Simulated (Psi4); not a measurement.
**C2H5B+ (SMILES B[CH+][CH2]): an attempt with Psi4**

Aim: the stability of the SCF solution of C2H5B+.

The results are computed with Psi4 1.11.

**1. Starting point**

The species is C2H5B+ (8 atoms), meant as a doublet with charge +1. SMILES: `B[CH+][CH2]`. The shape is that of a GFN2-xTB optimisation. This is one conformer, not always the lowest.

Bond lengths: B1–C2 1.512 Å, C2–C3 1.337 Å, B1–H4 1.176 Å, B1–H5 1.167 Å, C2–H6 1.102 Å, C3–H7 1.085 Å, C3–H8 1.087 Å. Angles: B1–C2–C3 135.1°, B1–C2–H6 106.7°, C3–C2–H6 118.1°, C2–B1–H4 115.3°, C2–B1–H5 127.0°, C2–C3–H7 122.9°, C2–C3–H8 122.6°, H4–B1–H5 117.6°, H7–C3–H8 114.4°.

**2. The input as written**

c2h5b.xyz

```xyz
8
C2H5B
B     -0.894150     0.775980    -0.610660
C      0.137510     0.177030     0.318180
C      0.827730    -0.967230     0.355970
H     -1.996510     0.402290    -0.443950
H     -0.718060     1.598940    -1.419310
H      0.365890     0.945590     1.074650
H      0.469990    -1.887060    -0.094730
H      1.807600    -1.045530     0.819850
```

calc.py

```python
import psi4

psi4.set_memory('1600 MB')
psi4.set_num_threads(1)
psi4.set_output_file('output.dat', False)

with open('c2h5b.xyz') as f:
    atoms = ''.join(f.readlines()[2:])
mol = psi4.geometry('1 2\n' + atoms + '')

psi4.set_options({
    'reference': 'uks',
    'scf_type': 'disk_df',
    'stability_analysis': 'follow',
    'level_shift': 0.5,
    'maxiter': 100,
    'relativistic': 'dkh',
    'dkh_order': 2,
})

e_tot, wfn = psi4.energy('pbe-d3bjatm/aug-cc-pVDZ-DK', return_wfn=True)
print('E =', round(e_tot, 9))
```

On the command line:

```
$ python calc.py
```

output.dat:

```text
Psi4 1.11 release

Relativistic analytic gradients are not implemented yet, re-routing to finite differences.
```

The script printed:

```text
Traceback (most recent call last):
  File "calc.py", line 21, in <module>
    e_tot, wfn = psi4.energy('pbe-d3bjatm/aug-cc-pVDZ-DK', return_wfn=True)
psi4.driver.p4util.exceptions.ValidationError: Stability analysis root following is only available for unrestricted Hartree--Fock, not present UKS
```

Wall time 3.9 s (1 thread of Intel Xeon at 2.50GHz (Skylake/Cascade Lake), shared host); peak memory 0.14 GiB.

**3. What went wrong**

The program refused the input.

The log says `psi4.driver.p4util.exceptions.ValidationError: Stability analysis root following is only available for unrestricted Hartree--Fock, not present UKS`. The program turns down these settings as typed.
